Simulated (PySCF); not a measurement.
Input file for PySCF: D3(BJ) and D4 dispersion corrections on SiH4 (SMILES [SiH4]).

```python
from pyscf import gto
from pyscf.dispersion import dftd3, dftd4

mol = gto.M(
    atom='''
    Si   -0.18064048   -0.03076817    0.10956112
    H    -0.64126556   -1.42512559    0.28734278
    H    -1.04138539    0.88637235    0.88805706
    H    -0.26707869    0.32864671   -1.32622388
    H     1.22299109    0.09719007    0.55753173
    ''',
    basis='def2-svp',
    charge=0, spin=0, verbose=0, max_memory=1800)
d3, d4 = {}, {}
for xc in ['hf', 'pbe', 'blyp', 'revpbe', 'tpss', 'r2scan', 'b3lyp', 'pbe0', 'bhlyp', 'camb3lyp', 'b2plyp']:
    d3[xc] = float(dftd3.DFTD3Dispersion(mol, xc=xc, version='d3bj', atm=False).get_dispersion()['energy'])
    print(f'D3(BJ) {xc:10s} {d3[xc]:14.8f} Eh')
for xc in ['hf', 'pbe', 'blyp', 'revpbe', 'tpss', 'r2scan', 'b3lyp', 'pbe0', 'bhlyp', 'camb3lyp', 'b2plyp']:
    d4[xc] = float(dftd4.DFTD4Dispersion(mol, xc={'camb3lyp': 'cam-b3lyp'}.get(xc, xc), atm=True).get_dispersion()['energy'])
    print(f'D4     {xc:10s} {d4[xc]:14.8f} Eh')
```

Output:

```
D3(BJ) hf            -0.01884143 Eh
D3(BJ) pbe           -0.00179455 Eh
D3(BJ) blyp          -0.00389251 Eh
D3(BJ) revpbe        -0.00478847 Eh
D3(BJ) tpss          -0.00222055 Eh
D3(BJ) r2scan        -0.00044161 Eh
D3(BJ) b3lyp         -0.00316749 Eh
D3(BJ) pbe0          -0.00149485 Eh
D3(BJ) bhlyp         -0.00248270 Eh
D3(BJ) camb3lyp      -0.00129278 Eh
D3(BJ) b2plyp        -0.00143400 Eh
D4     hf            -0.00650890 Eh
D4     pbe           -0.00155591 Eh
D4     blyp          -0.00361761 Eh
D4     revpbe        -0.00568080 Eh
D4     tpss          -0.00211354 Eh
D4     r2scan        -0.00035150 Eh
D4     b3lyp         -0.00252342 Eh
D4     pbe0          -0.00127059 Eh
D4     bhlyp         -0.00174817 Eh
D4     camb3lyp      -0.00125535 Eh
D4     b2plyp        -0.00106620 Eh
```

The run finished.

Cost: around 0.010 core-seconds (rough).
